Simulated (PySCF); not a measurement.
Gas-phase reaction: 4 CH₃SiF₃ → 2 SiH₂F + 2 F + C₄H₈ (isobutene) + 2 SiF₄

Energies from PySCF, thermal terms from the rigid-rotor harmonic-oscillator model, ideal gas at 1 bar. † marks an energy on the PBE0/def2-TZVP geometry and frequencies; other levels use their own. 6-31G* has spherical d functions here. Open shells (unrestricted): SiH₂F (multiplicity 2), F (multiplicity 2, electronic degeneracy 6); the rest are closed-shell singlets. Spin-orbit splitting is ignored; it lowers the true energy and changes the entropy of F. B3LYP is the form with VWN-RPA correlation. SiH₂F: computed as isolated molecules; such fragments, hydroxides, amides, oligomers or adducts are transient or little studied in the gas. The harmonic model lacks anharmonicity and excited electronic states, which grow with temperature; levels with a mode under 35 cm⁻¹ are left out. Internal rotation in CH₃SiF₃, C₄H₈ (isobutene) is treated as a harmonic vibration of one conformer, which makes the entropy rough.

| level | ΔE electronic, kJ | ΔH°(298 K), kJ | ΔS°(298 K), J/K | ΔG°(1800 K), kJ |
|---|---|---|---|---|
| B3LYP/6-31G* | 1660 | 1621 | 417 | 891 |
| B3LYP/def2-TZVP† | 1642 | 1605 | 417 | 877 |
| HF/6-31G* | 1344 | 1307 | 419 | 576 |
| PBE0/def2-QZVP† | 1666 | 1629 | 417 | 901 |
| PBE0/def2-SVP† | 1637 | 1600 | 417 | 872 |
| r2SCAN/def2-TZVP† | 1688 | 1650 | 417 | 922 |
ΔH° is lowest at HF/6-31G* and highest at r2SCAN/def2-TZVP†. No reference value is set beside these.
